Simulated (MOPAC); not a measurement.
# C2H6O2 (ethane-1,1-diol) at PM7-HH

What is the adiabatic ionisation energy of C2H6O2 (ethane-1,1-diol) at PM7-HH? 

The calculation is run with MOPAC 23.2.5.

1 further run of the same task is left out (set aside as unsound or not needed).

### 1 Starting point

C2H6O2 has 10 atoms, charge 0, and is taken as a singlet. SMILES: `CC(O)O`. All atoms were displaced at random from a relaxed shape. The run starts from this shape.

Bond lengths: C1–C2 1.493 Å, C2–O3 1.400 Å, C2–O4 1.397 Å, C1–H5 1.076 Å, C1–H6 1.082 Å, C1–H7 1.087 Å, C2–H8 1.089 Å, O3–H9 0.960 Å, O4–H10 0.985 Å. Some angles: C1–C2–O3 107.7°, C1–C2–O4 112.6°, O3–C2–O4 111.4°, C1–C2–H8 109.6°, O3–C2–H8 112.0°, O4–C2–H8 103.5°, C2–C1–H5 111.0°, C2–C1–H6 111.7°, C2–C1–H7 110.0°, C2–O3–H9 107.1°.

### 2 A geometry optimisation at PM7-HH

c2h6o2.mop

```
PM7-HH SINGLET GRADIENTS CYCLES=300 DISP GNORM=0.02 BONDS AUX(PRECISION=6) T=10M THREADS=1
C2H6O2 optimise

C     -0.479615 1     0.967425 1    -0.151897 1
C     -0.100764 1    -0.473257 1    -0.053143 1
O      0.177903 1    -0.749724 1     1.290459 1
O      0.978594 1    -0.803020 1    -0.876302 1
H     -0.671087 1     1.246217 1    -1.173683 1
H     -1.349319 1     1.193802 1     0.449999 1
H      0.331952 1     1.591200 1     0.213417 1
H     -0.911622 1    -1.091044 1    -0.436531 1
H      0.385063 1    -1.684908 1     1.348960 1
H      1.734423 1    -0.221173 1    -0.629831 1
```

Command:

```console
$ mopac c2h6o2.mop
```

c2h6o2.out:

```text
MOPAC v23.2.5
PM7-HH CALCULATION RESULTS
[...]
 *  GNORM      - EXIT WHEN GRADIENT NORM DROPS BELOW 0.020
[...]
           Empirical Formula: C2 H6 O2  =    10 atoms
      MOLECULAR POINT GROUP   :   C1
[...]
 CYCLE:     1 TIME:   0.008 TIME LEFT: 10.00M  GRAD.:    66.639 HEAT: -98.84077
[...]
 CYCLE:    54 TIME:   0.000 TIME LEFT: 10.00M  GRAD.:     0.038 HEAT: -103.3038
[...]
     SCF FIELD WAS ACHIEVED
[...]
                              SUM =       -103.30381 KCAL/MOL = FINAL HEAT OF FORMATION
          TOTAL ENERGY            =       -917.89601 EV
          ELECTRONIC ENERGY       =      -2799.02105 EV
          CORE-CORE REPULSION     =       1881.12503 EV
          COSMO AREA              =         96.95 SQUARE ANGSTROMS
          COSMO VOLUME            =         80.28 CUBIC ANGSTROMS
          GRADIENT NORM           =          0.03790          =       0.01199 PER ATOM
          IONIZATION POTENTIAL    =         11.233031 EV
          HOMO LUMO ENERGIES (EV) =        -11.233  2.685
          NO. OF FILLED LEVELS    =         13
          MOLECULAR WEIGHT        =         62.0682         POINT GROUP:  C1
[...]
                             CARTESIAN COORDINATES
   1    C       -0.476524400     0.998870848    -0.140120860
   2    C       -0.139649099    -0.485085778    -0.073712483
   3    O        0.176765568    -0.741836737     1.274519078
   4    O        0.961986235    -0.820493731    -0.871719779
   5    H       -0.545636233     1.317871345    -1.203700750
   6    H       -1.447389590     1.185708134     0.373586899
   7    H        0.310620717     1.593182451     0.379363702
   8    H       -0.930963176    -1.180780873    -0.426645831
   9    H        0.574202201    -1.625076006     1.394749599
  10    H        1.752842294    -0.286336166    -0.669415734
           Empirical Formula: C2 H6 O2  =    10 atoms
[...]
              NET ATOMIC CHARGES AND DIPOLE CONTRIBUTIONS
  ATOM NO.   TYPE          CHARGE      No. of ELECS.   s-Pop       p-Pop
    1          C          -0.509348        4.5093     1.07134     3.43800
    2          C           0.423922        3.5761     1.10326     2.47282
    3          O          -0.609875        6.6099     1.84331     4.76657
    4          O          -0.606248        6.6062     1.84148     4.76476
    5          H           0.165709        0.8343     0.83429
    6          H           0.169436        0.8306     0.83056
    7          H           0.169514        0.8305     0.83049
    8          H           0.126112        0.8739     0.87389
    9          H           0.335924        0.6641     0.66408
   10          H           0.334853        0.6651     0.66515
 DIPOLE           X         Y         Z       TOTAL
 POINT-CHG.    -0.615     0.644    -0.432     0.990
 HYBRID         0.610    -0.096     0.223     0.657
 SUM           -0.005     0.548    -0.210     0.586
[...]
 * JOB ENDED NORMALLY *
[...]
```

It took 0.14 s on 1 thread of Arm Neoverse N1, shared host.

Steps, from the record of the run:

```
step  energy from the first frame kept (eV)  largest force (eV/Å)
   0                                 0.0000                1.2170
   3                                -0.1672                0.5726
   6                                -0.1791                0.3347
   9                                -0.1854                0.1910
  12                                -0.1879                0.0683
  15                                -0.1903                0.0537
  18                                -0.1914                0.0323
  21                                -0.1918                0.0231
  24                                -0.1924                0.0274
  27                                -0.1926                0.0067
  30                                -0.1927                0.0123
  33                                -0.1929                0.0226
  36                                -0.1932                0.0212
  39                                -0.1935                0.0102
  42                                -0.1935                0.0018
  45                                -0.1935                0.0043
  48                                -0.1935                0.0009
  51                                -0.1935                0.0009
  53                                -0.1935                0.0010
```

After the run. Bond lengths: C1–C2 1.523 Å, C2–O3 1.408 Å, C2–O4 1.401 Å, C1–H5 1.113 Å, C1–H6 1.114 Å, C1–H7 1.115 Å, C2–H8 1.111 Å, O3–H9 0.976 Å, O4–H10 0.976 Å. Some angles: C1–C2–O3 105.6°, C1–C2–O4 112.5°, O3–C2–O4 109.0°, C1–C2–H8 116.0°, O3–C2–H8 110.5°, O4–C2–H8 103.2°, C2–C1–H5 109.6°, C2–C1–H6 109.6°, C2–C1–H7 110.1°, C2–O3–H9 112.0°.

### 3 The doublet cation: a geometry optimisation at PM7-HH

input.mop

```
DISP CYCLES=300 GNORM=0.05 CHARGE=1 PM7-HH THREADS=1 AUX(PRECISION=6)
PM7-HH optimise

C -0.476524 1 0.998871 1 -0.140121 1
C -0.139649 1 -0.485086 1 -0.073712 1
O 0.176766 1 -0.741837 1 1.274519 1
O 0.961986 1 -0.820494 1 -0.871720 1
H -0.545636 1 1.317871 1 -1.203701 1
H -1.447390 1 1.185708 1 0.373587 1
H 0.310621 1 1.593182 1 0.379364 1
H -0.930963 1 -1.180781 1 -0.426646 1
H 0.574202 1 -1.625076 1 1.394750 1
H 1.752842 1 -0.286336 1 -0.669416 1
```

Command:

```console
$ mopac input.mop
```

input.out, cut to the lines that bear on the results:

```text
MOPAC v23.2.5
PM7-HH CALCULATION RESULTS
[...]
 *  GNORM      - EXIT WHEN GRADIENT NORM DROPS BELOW 0.050
[...]
           Empirical Formula: C2 H6 O2  =    10 atoms
      MOLECULAR POINT GROUP   :   C1
[...]
 CYCLE:     1 TIME:   0.008 TIME LEFT:  2.00D  GRAD.:   100.815 HEAT:  146.7453
[...]
 CYCLE:    54 TIME:   0.008 TIME LEFT:  2.00D  GRAD.:     0.047 HEAT:  130.1729
[...]
     SCF FIELD WAS ACHIEVED
[...]
                              SUM =        130.17294 KCAL/MOL = FINAL HEAT OF FORMATION
          TOTAL ENERGY            =       -907.76423 EV
          ELECTRONIC ENERGY       =      -2782.37873 EV
          CORE-CORE REPULSION     =       1874.61449 EV
          COSMO AREA              =         98.46 SQUARE ANGSTROMS
          COSMO VOLUME            =         80.91 CUBIC ANGSTROMS
          GRADIENT NORM           =          0.04732          =       0.01496 PER ATOM
          IONIZATION POTENTIAL    =         17.384438 EV
          ALPHA SOMO LUMO (EV)    =        -17.384 -4.793
          BETA  SOMO LUMO (EV)    =        -17.854 -8.956
          NO. OF ALPHA ELECTRONS  =         13
          NO. OF BETA  ELECTRONS  =         12
          MOLECULAR WEIGHT        =         62.0682         POINT GROUP:  C1
[...]
                             CARTESIAN COORDINATES
[...]
              NET ATOMIC CHARGES AND DIPOLE CONTRIBUTIONS
  ATOM NO.   TYPE          CHARGE      No. of ELECS.   s-Pop       p-Pop
    1          C          -0.494817        4.4948     1.07709     3.41773
    2          C           0.349336        3.6507     1.13612     2.51455
    3          O          -0.181055        6.1811     1.87265     4.30841
    4          O          -0.456068        6.4561     1.83914     4.61693
    5          H           0.217218        0.7828     0.78278
    6          H           0.227907        0.7721     0.77209
    7          H           0.226588        0.7734     0.77341
    8          H           0.324732        0.6753     0.67527
    9          H           0.380340        0.6197     0.61966
   10          H           0.405819        0.5942     0.59418
 DIPOLE           X         Y         Z       TOTAL
 POINT-CHG.    -1.097     0.534    -0.838     1.480
 HYBRID         0.583    -0.341     0.008     0.675
 SUM           -0.514     0.193    -0.829     0.994
[...]
                    (S**2)  =    0.758967
[...]
 * JOB ENDED NORMALLY *
[...]
```

Run time: 0.18 s. Hardware: 1 thread of Arm Neoverse N1, shared host.

The path in brief:

```
step  energy from the first frame kept (eV)  largest force (eV/Å)
   0                                 0.0000                2.7281
   3                                -0.3294                1.5406
   6                                -0.5987                1.0399
   9                                -0.6512                0.3296
  12                                -0.6905                0.2764
  15                                -0.7086                0.1492
  18                                -0.7149                0.0730
  21                                -0.7158                0.0352
  24                                -0.7162                0.0263
  27                                -0.7165                0.0263
  30                                -0.7170                0.0246
  33                                -0.7175                0.0312
  36                                -0.7183                0.0321
  39                                -0.7186                0.0123
  42                                -0.7186                0.0050
  45                                -0.7186                0.0024
  48                                -0.7186                0.0032
  51                                -0.7186                0.0017
  53                                -0.7186                0.0011
```

After the run. Bond lengths: C1–C2 1.496 Å, C2–O3 1.367 Å, C2–O4 1.350 Å, C1–H5 1.124 Å, C1–H6 1.128 Å, C1–H7 1.130 Å, C2–H8 1.247 Å, O3–H9 1.035 Å, O4–H10 1.010 Å. Some angles: C1–C2–O3 114.6°, C1–C2–O4 121.5°, O3–C2–O4 110.5°, C1–C2–H8 110.1°, O3–C2–H8 90.8°, O4–C2–H8 104.4°, C2–C1–H5 112.2°, C2–C1–H6 111.8°, C2–C1–H7 109.6°, C2–O3–H9 112.9°.

### 4 Outcome

At PM7-HH:

```
                                                               quantity            value
                                 run 1, PM7-HH: total energy at the end     -33.73206 Eh
                                           run 1, PM7-HH: dipole moment           0.59 D
                                             run 1, PM7-HH: HOMO energy        -11.23 eV
                                             run 1, PM7-HH: LUMO energy          2.69 eV
                                           run 1, PM7-HH: HOMO–LUMO gap         13.92 eV
                                       run 1, PM7-HH: dispersion energy     -0.82 kJ/mol
                                       run 1, PM7-HH: heat of formation  -103.3 kcal/mol
                                doublet cation: total energy at the end     -33.35972 Eh
                             doublet cation: HOMO energy (over α and β)        -17.38 eV
                             doublet cation: LUMO energy (over α and β)         -8.96 eV
                                      doublet cation: dispersion energy     -0.90 kJ/mol
                                      doublet cation: heat of formation   130.2 kcal/mol
                                                   doublet cation: ⟨S²⟩            0.759
adiabatic ionisation energy (to the doublet cation, no zero-point term)        10.125 eV
```

**Reading.** The adiabatic ionisation energy (to the doublet cation, no zero-point term) is 10.12 eV (977 kJ/mol). The optimisation (run 1, PM7-HH) took 53 steps and changed the energy by -0.194 eV. The optimisation (doublet cation) took 53 steps and changed the energy by -0.719 eV.
